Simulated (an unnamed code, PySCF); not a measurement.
Gas-phase reaction (SMILES): Cc1ccc(C)[nH]1 + 9 [H][H] (H2) → 6 C (CH4) + N (NH3); energy of full hydrogenation.

Structures are relaxed separately at B3LYP-D3(BJ)/def2-TZVP in the unnamed code. Valence correlation only, unless marked. Spin-orbit coupling is left out. No relativistic terms. CBS marks a two-point X^-3 extrapolation of the correlation energy; Hartree-Fock from the larger set. Thermal terms are rigid-rotor harmonic-oscillator values from B3LYP-D3(BJ) frequencies (PySCF) at 298.15 K and 1 atm. 1 Eh = 627.5095 kcal/mol.

```json
[
 {"species": "Cc1ccc(C)[nH]1", "E, CCSD(T)/CBS(cc-pVTZ,cc-pVQZ) (unnamed code) (Eh)": "-288.41540", "E, PBE/def2-TZVPD (unnamed code) (Eh)": "-288.53511", "H - E (Eh)": "0.14563", "G - E (Eh)": "0.10673"},
 {"species": "[H][H] (H2)", "E, CCSD(T)/CBS(cc-pVTZ,cc-pVQZ) (unnamed code) (Eh)": "-1.17450", "E, PBE/def2-TZVPD (unnamed code) (Eh)": "-1.16589", "H - E (Eh)": "0.01336", "G - E (Eh)": "-0.00144"},
 {"species": "C (CH4)", "E, CCSD(T)/CBS(cc-pVTZ,cc-pVQZ) (unnamed code) (Eh)": "-40.45816", "E, PBE/def2-TZVPD (unnamed code) (Eh)": "-40.46301", "H - E (Eh)": "0.04840", "G - E (Eh)": "0.02728"},
 {"species": "N (NH3)", "E, CCSD(T)/CBS(cc-pVTZ,cc-pVQZ) (unnamed code) (Eh)": "-56.50369", "E, PBE/def2-TZVPD (unnamed code) (Eh)": "-56.51037", "H - E (Eh)": "0.03799", "G - E (Eh)": "0.01614"}
]
```

Work out ΔE and ΔH, ΔG, ΔS and the equilibrium constant at 298.15 K at the first level, then ΔH at the second.


1. ΔE = [6×(-40.45816) + (-56.50369)] - [(-288.41540) + 9×(-1.17450)] = -0.26675 Eh = -167.4 kcal/mol at CCSD(T)/CBS(cc-pVTZ,cc-pVQZ).
2. The terms H - E add up to 0.06252 Eh, so ΔH = (-0.26675 + (0.06252))×627.5095 = -128.2 kcal/mol.
3. The terms G - E add up to 0.08605 Eh, so ΔG = -113.4 kcal/mol, and ΔS = (0.06252 - (0.08605))×627509.5/298.15 = -49.5 cal/(mol K).
4. log10 K = -ΔG/(RT ln 10) = 83.1, with RT ln 10 = 1.3642 kcal/mol.
5. With ΔH and ΔS taken as constant, ΔG changes sign near ΔH/ΔS = 2590 K, a rough figure that leaves out heat capacities.
6. At PBE/def2-TZVPD the same steps give ΔE = -163.3 and ΔH = -124.1 kcal/mol, a shift of +4.1 from the first level.
7. Tabulated enthalpies of formation (Cc1ccc(C)[nH]1 9.5 kcal/mol, CRC Handbook; [H][H] (H2) 0.0 kcal/mol, zero by definition; C (CH4) -17.8 kcal/mol, ATcT 1.112; N (NH3) -10.9 kcal/mol, ATcT 1.112) give ΔH = -127.2, so the errors are -1.0 and +3.1 kcal/mol; the tables hold anharmonic motion, scalar relativity, which both levels lack, and core correlation, which the frozen-core level lacks. G2/97 and CRC values are older and not checked against later work.
